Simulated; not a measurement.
C₂H₂Cl (SMILES [CH-]=CCl), charge -1, singlet, at the geometry of the source list (a gas-phase anion, which may not be bound at this level). Base run: MP2/STO-3G.

The program was given this input:
Input:
```yaml
crystal:
  periodic: [false, false, false]
  atoms:
    - {symbol: C, position_ang: [-0.30653300, -0.14551000, 0.00000000]}
    - {symbol: C, position_ang: [0.99669000, 0.12698100, 0.00000000]}
    - {symbol: Cl, position_ang: [-0.93808800, -1.75650600, 0.00000000]}
    - {symbol: H, position_ang: [-1.07763100, 0.61543700, 0.00000000]}
    - {symbol: H, position_ang: [1.32556300, 1.15959900, 0.00000000]}
basis:
  gaussian:
    orbitals: STO-3G
total_charge: -1
magnetization: {spin_polarized: false}
correlation: {method: mp2}
```

The base run was repeated with changes; each row names its change, and settings that it needs were set with it.

| change | ΔE vs base (kcal/mol) | SCF-reference <S^2> |
|---|---|---|
| base | 0.000 | 0.000 |
| charge = 1; multiplicity = 1 | 116.8 | 0.000 |
| charge = -2; multiplicity = 2 | 419.9 | 0.757 |
| charge = -1; multiplicity = 3 | 77.9 | 2.008 |
| charge = 0; multiplicity = 2 | -87.8 | 1.178 |
| reference = unrestricted | 0.000 | 0.000 |
| charge = 0; multiplicity = 4 | 3.80 | 3.770 |
| charge = -1; multiplicity = 5 | 230.3 | 6.008 |

All states are at the same geometry, so the differences are vertical. Another spin state of an ion may lie lower. Anions depend strongly on diffuse functions, and one that lies above the neutral species isn't bound at this level. A row whose <S^2> is well above S(S+1) is a mixture of spin states.
